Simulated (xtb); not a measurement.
# doublet C4H7N− at GFN1-xTB (ALPB benzaldehyde)

Wanted: a structure relaxation of doublet C4H7N−. 

The results are computed with xtb 6.7.1.

5 further runs of the same task are left out: 5 set aside as unsound or not needed.

**1. The system as given**

The species is C4H7N− (12 atoms), meant as a doublet with charge -1. As SMILES of the parent species, `CC1(N)C=C1`. Geometry: relaxed at GFN2-xTB. This is one conformer, not always the lowest. That shape belongs to the parent species and isn't relaxed for this state. The run starts from this shape.

Bond lengths: C1–C2 1.515 Å, C2–N3 1.444 Å, C2–C4 1.490 Å, C2–C5 1.507 Å, C4–C5 1.307 Å, C1–H6 1.089 Å, C1–H7 1.088 Å, C1–H8 1.087 Å, N3–H9 1.014 Å, N3–H10 1.015 Å, C4–H11 1.064 Å, C5–H12 1.064 Å. Some angles: C1–C2–N3 111.1°, C1–C2–C4 121.2°, C1–C2–C5 120.6°, N3–C2–C4 119.1°, N3–C2–C5 121.5°, C4–C2–C5 51.7°, C2–C4–C5 64.8°, C2–C5–C4 63.5°, C2–C1–H6 110.4°, C2–C1–H7 109.8°.

**2. A structure relaxation at GFN1-xTB (ALPB benzaldehyde)**

Input file xtb.inp:

```
$opt
   engine=rf
$end
```

Input file geom.xyz:

```xyz
12
C4H7N
C     -1.03238    -0.11628     0.97082
C      0.07851     0.08964    -0.03807
N      1.13017     0.91536     0.50777
C     -0.20755     0.15271    -1.49941
C      0.36080    -0.95091    -1.09099
H     -0.65469    -0.63209     1.85279
H     -1.42894     0.84699     1.28432
H     -1.83410    -0.70756     0.53624
H      1.84232     1.10811    -0.18736
H      1.57097     0.45982     1.30083
H     -0.59053     0.73819    -2.30059
H      0.76541    -1.90398    -1.33636
```

Started as:

```console
xtb geom.xyz --gfn 1 --norestart --alpb benzaldehyde -I xtb.inp --chrg -1 -u 1 -o loose > xtb.out
```

Output:

```text
* xtb version 6.7.1
[...]
      * Solvation model:               ALPB
        Solvent                        benzaldehyde
[...]
        Solvent mass                       1.0612E+02 g/mol
[...]
          :  # basis functions                  34          :
[...]
          :  # electrons                        29          :
[...]
          :  Hamiltonian                  GFN1-xTB          :
[...]
          :  net charge                         -1          :
          :  unpaired electrons                  1          :
[...]
   *** convergence criteria satisfied after 9 iterations ***
[...]
   *** GEOMETRY OPTIMIZATION CONVERGED AFTER 15 ITERATIONS ***
[...]
   *** convergence criteria satisfied after 3 iterations ***
[...]
         ::                     SUMMARY                     ::
         :::::::::::::::::::::::::::::::::::::::::::::::::::::
         :: total energy             -15.561243304701 Eh    ::
         :: total w/o Gsasa/hb       -15.555280261779 Eh    ::
         :: gradient norm              0.002522243095 Eh/a0 ::
         :: HOMO-LUMO gap              3.207810633452 eV    ::
         ::.................................................::
         :: SCC energy               -15.746837777512 Eh    ::
         :: -> electrostatic           0.147622476768 Eh    ::
         :: -> Gsolv                  -0.079289013483 Eh    ::
         ::    -> Gelec               -0.073325970561 Eh    ::
         ::    -> Gsasa               -0.011462816577 Eh    ::
         ::    -> Ghb                 -0.001148172043 Eh    ::
         ::    -> Gshift               0.006647945698 Eh    ::
         :: repulsion energy           0.189425020994 Eh    ::
         :: dispersion energy         -0.003830548183 Eh    ::
         :: halogen bond corr.         0.000000000000 Eh    ::
[...]
        15        1.0000           -0.1932644              -5.2590 (HOMO)
        16                         -0.0753796              -2.0512 (LUMO)
[...]
     #   Z sym  total        # sym  WBO       # sym  WBO       # sym  WBO
 ---------------------------------------------------------------------------
     1   6 C    3.985 --     8 H    0.988     7 H    0.986     6 H    0.986
                             2 C    0.977
     2   6 C    3.893 --     4 C    0.989     5 C    0.978     1 C    0.977
                             3 N    0.925
     3   7 N    2.945 --    10 H    0.968     9 H    0.964     2 C    0.925
     4   6 C    3.481 --     5 C    1.399    11 H    0.990     2 C    0.989
     5   6 C    3.478 --     4 C    1.399    12 H    0.990     2 C    0.978
     6   1 H    1.016 --     1 C    0.986
     7   1 H    1.020 --     1 C    0.986
     8   1 H    1.042 --     1 C    0.988
     9   1 H    0.991 --     3 N    0.964
    10   1 H    0.993 --     3 N    0.968
    11   1 H    1.020 --     4 C    0.990
[...]
          | TOTAL ENERGY              -15.561243304701 Eh   |
          | GRADIENT NORM               0.002522243095 Eh/α |
          | HOMO-LUMO GAP               3.207810633452 eV   |
           -------------------------------------------------
[...]
```

Standard error:

```text
normal termination of xtb
```

It also wrote xtbopt.xyz:

```text
12
 energy: -15.561243304701 gnorm: 0.002522243095 xtb: 6.7.1
C           -1.06581169495336       -0.07684113181091        1.06346128594466
C           -0.03629825449695        0.02218689909243       -0.06876747743159
N            1.10919113751946        0.85161372383039        0.38104301791872
C           -0.51231441781051        0.07775402863523       -1.47477816235765
C            0.14733144195183       -1.12657432218199       -0.99869791380094
H           -0.64681519840867       -0.57564658173689        1.94452761663443
H           -1.40960046854704        0.91953734401223        1.36393919765339
H           -1.92334599714413       -0.65273903382050        0.71081140104501
H            1.71870379093863        0.99976774459958       -0.42074108287292
H            1.64688684710512        0.31354476734607        1.05811350895998
H           -0.14005083400336        0.76886091218835       -2.23652628806001
H            1.11211364785017       -1.52146435015373       -1.32239510363303
```

Run time: 0.26 s. Hardware: 1 thread of AMD EPYC 7R43 (Zen 3), shared host.

The path in brief:

| step | energy from the first frame kept (eV) |
| --- | --- |
| 0 | 0.0000 |
| 1 | -0.5432 |
| 2 | -0.6217 |
| 3 | -0.7773 |
| 4 | -0.8230 |
| 5 | -0.9909 |
| 6 | -1.0477 |
| 7 | -1.0739 |
| 8 | -1.1405 |
| 9 | -1.1532 |
| 10 | -1.1599 |
| 11 | -1.1619 |
| 12 | -1.1638 |
| 13 | -1.1664 |
| 14 | -1.1673 |

After the run. Bond lengths: C1–C2 1.534 Å, C2–N3 1.484 Å, C2–C4 1.485 Å, C2–C5 1.489 Å, C4–C5 1.453 Å, C1–H6 1.096 Å, C1–H7 1.096 Å, C1–H8 1.092 Å, N3–H9 1.018 Å, N3–H10 1.018 Å, C4–H11 1.094 Å, C5–H12 1.092 Å. Some angles: C1–C2–N3 109.3°, C1–C2–C4 119.1°, C1–C2–C5 119.6°, N3–C2–C4 120.9°, N3–C2–C5 121.7°, C4–C2–C5 58.5°, C2–C4–C5 60.9°, C2–C5–C4 60.6°, C2–C1–H6 111.5°, C2–C1–H7 110.8°.

**3. What came out**

At GFN1-xTB (ALPB benzaldehyde):

```
                   quantity          value
    total energy at the end   -15.56124 Eh
HOMO energy (partly filled)       -5.26 eV
                LUMO energy       -2.05 eV
          dispersion energy  -10.06 kJ/mol
 solvent term in the energy  -208.2 kJ/mol
```

**Reading.** At the final geometry: Bond lengths: C1–C2 1.534 Å, C2–N3 1.484 Å, C2–C4 1.485 Å, C2–C5 1.489 Å, C4–C5 1.453 Å, C1–H6 1.096 Å, C1–H7 1.096 Å, C1–H8 1.092 Å, N3–H9 1.018 Å, N3–H10 1.018 Å, C4–H11 1.094 Å, C5–H12 1.092 Å. Some angles: C1–C2–N3 109.3°, C1–C2–C4 119.1°, C1–C2–C5 119.6°, N3–C2–C4 120.9°, N3–C2–C5 121.7°, C4–C2–C5 58.5°, C2–C4–C5 60.9°, C2–C5–C4 60.6°, C2–C1–H6 111.5°, C2–C1–H7 110.8°. The optimisation took 15 steps and changed the energy by -1.167 eV. Mulliken charges run from -0.54 on N3 to +0.17 on H9.
